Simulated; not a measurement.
Geometry (Å), basis def2-TZVP:
```xyz
6

C     -0.05250     0.66362    -0.00082
O     -0.03988    -0.75704     0.00179
H     -1.09784     0.96908     0.00748
H      0.87401    -1.05774    -0.00541
H      0.43650     1.08333     0.88540
H      0.42133     1.07991    -0.89684
```

Output of a run of the program:

```
Functional definition: r2SCAN
integrals: 0.02 GiB planned
507 factors; their error is unknown
mean field: 0.18 GiB planned
mean field evaluation 1: about -3142.7951 eV, gradient 5.4e1 eV
mean field evaluation 2: about -3136.1752 eV, gradient 8.0e1 eV
mean field evaluation 4: about -3148.4256 eV, gradient 3.7e0 eV
mean field evaluation 8: about -3148.4535 eV, gradient 2.7e-2 eV
mean field evaluation 16: about -3148.4362 eV, gradient 5.3e-6 eV
mean field -3148.43617008 eV, -115.7028951637 hartree, gradient 6.9e-6 eV, S^2 0.000000; 0 other end points of the search recorded, 0 dependent functions left out
the calculation of the forces begins
reference -3148.43617846 eV, -115.7028954717 hartree; 9, 9 occupied and 77, 77 virtual orbitals, 507 factors
relax step   1: F+E_penalty+E_count = -3148.43617008 eV  Δ(F+E_penalty+E_count) = +0.000e0 eV  max|allowed force component| = 1.009e-1 eV/Å  Δτ_max = 0.0000 Å  (28 SCF iters, accepted)
these checks for a lower state are left out or cut short: starts, cluster_reference, orbital_swaps, neighbouring_geometries, increment
integrals: 0.02 GiB planned
507 factors; their error is unknown
mean field: 0.18 GiB planned
mean field -3148.43671399 eV, -115.7029151521 hartree, gradient 1.6e-5 eV, S^2 0.000000; 0 other end points of the search recorded, 0 dependent functions left out
the calculation of the forces begins
reference -3148.43672237 eV, -115.7029154600 hartree; 9, 9 occupied and 77, 77 virtual orbitals, 507 factors
relax step   2: F+E_penalty+E_count = -3148.43671399 eV  Δ(F+E_penalty+E_count) = -5.439e-4 eV  max|allowed force component| = 3.530e-2 eV/Å  Δτ_max = 0.0048 Å  (31 SCF iters, accepted)
these checks for a lower state are left out or cut short: starts, cluster_reference, orbital_swaps, neighbouring_geometries, increment
integrals: 0.02 GiB planned
507 factors; their error is unknown
mean field: 0.18 GiB planned
mean field evaluation 32: about -3148.4368 eV, gradient 1.6e-5 eV
mean field -3148.43682810 eV, -115.7029193457 hartree, gradient 1.6e-5 eV, S^2 0.000000; 0 other end points of the search recorded, 0 dependent functions left out
the calculation of the forces begins
reference -3148.43683648 eV, -115.7029196536 hartree; 9, 9 occupied and 77, 77 virtual orbitals, 507 factors
relax step   3: F+E_penalty+E_count = -3148.43682810 eV  Δ(F+E_penalty+E_count) = -1.141e-4 eV  max|allowed force component| = 7.062e-3 eV/Å  Δτ_max = 0.0038 Å  (31 SCF iters, accepted)
these checks for a lower state are left out or cut short: starts, cluster_reference, orbital_swaps, neighbouring_geometries, increment
integrals: 0.02 GiB planned
507 factors; their error is unknown
mean field: 0.18 GiB planned
mean field -3148.43682922 eV, -115.7029193867 hartree, gradient 1.6e-5 eV, S^2 0.000000; 0 other end points of the search recorded, 0 dependent functions left out
the calculation of the forces begins
reference -3148.43683760 eV, -115.7029196945 hartree; 9, 9 occupied and 77, 77 virtual orbitals, 507 factors
relax step   4: F+E_penalty+E_count = -3148.43682922 eV  Δ(F+E_penalty+E_count) = -1.116e-6 eV  max|allowed force component| = 3.354e-3 eV/Å  Δτ_max = 0.0002 Å  (31 SCF iters, accepted)
these checks for a lower state are left out or cut short: starts, cluster_reference, orbital_swaps, neighbouring_geometries, increment
integrals: 0.02 GiB planned
507 factors; their error is unknown
mean field: 0.18 GiB planned
mean field -3148.43682941 eV, -115.7029193937 hartree, gradient 1.6e-5 eV, S^2 0.000000; 0 other end points of the search recorded, 0 dependent functions left out
the calculation of the forces begins
reference -3148.43683779 eV, -115.7029197015 hartree; 9, 9 occupied and 77, 77 virtual orbitals, 507 factors
relax step   5: F+E_penalty+E_count = -3148.43682941 eV  Δ(F+E_penalty+E_count) = -1.906e-7 eV  max|allowed force component| = 3.102e-4 eV/Å  Δτ_max = 0.0001 Å  (31 SCF iters, accepted)
integrals: 0.02 GiB planned
507 factors; their error is unknown
mean field: 0.18 GiB planned
mean field evaluation 64: about -3148.4542 eV, gradient 1.6e-1 eV
mean field -3148.43682941 eV, -115.7029193937 hartree, gradient 1.6e-5 eV, S^2 0.000000; 1 other end points of the search recorded, 0 dependent functions left out
the calculation of the forces begins
reference -3148.43683779 eV, -115.7029197015 hartree; 9, 9 occupied and 77, 77 virtual orbitals, 507 factors
Total energy: -3148.43683779 eV, -115.7029197015 hartree
Atom 0 at    -0.052037     0.661162    -0.000824 Å, force    -0.000159     0.000289     0.000001 eV/Å
Atom 1 at    -0.043550    -0.758569     0.001824 Å, force    -0.000310    -0.000187     0.000003 eV/Å
Atom 2 at    -1.097700     0.968695     0.007483 Å, force     0.000103    -0.000144    -0.000001 eV/Å
Atom 3 at     0.874105    -1.049037    -0.005427 Å, force     0.000224    -0.000044    -0.000002 eV/Å
Atom 4 at     0.437996     1.081167     0.886705 Å, force     0.000072     0.000043     0.000076 eV/Å
Atom 5 at     0.422810     1.077747    -0.898165 Å, force     0.000071     0.000043    -0.000077 eV/Å
Dipole moment:     0.291716     0.188499    -0.002843 e Å
```

Question: Write an input that produces this run.

Answer: This is not unique; one that fits is 
Input:
```yaml
crystal:
  periodic: [false, false, false]
  atoms:
    - {symbol: C, position_ang: [-0.05249934, 0.66361634, -0.00082491]}
    - {symbol: O, position_ang: [-0.03987542, -0.75703536, 0.00178984]}
    - {symbol: H, position_ang: [-1.09784462, 0.96908472, 0.00748358]}
    - {symbol: H, position_ang: [0.87401456, -1.05773522, -0.00540936]}
    - {symbol: H, position_ang: [0.43649641, 1.08332517, 0.88540014]}
    - {symbol: H, position_ang: [0.42133308, 1.07991017, -0.89684359]}
basis:
  gaussian:
    orbitals: def2-TZVP
hamiltonian:
  xc: {name: r2SCAN}
relax: {f_tol: 0.003, max_steps: 100}
```
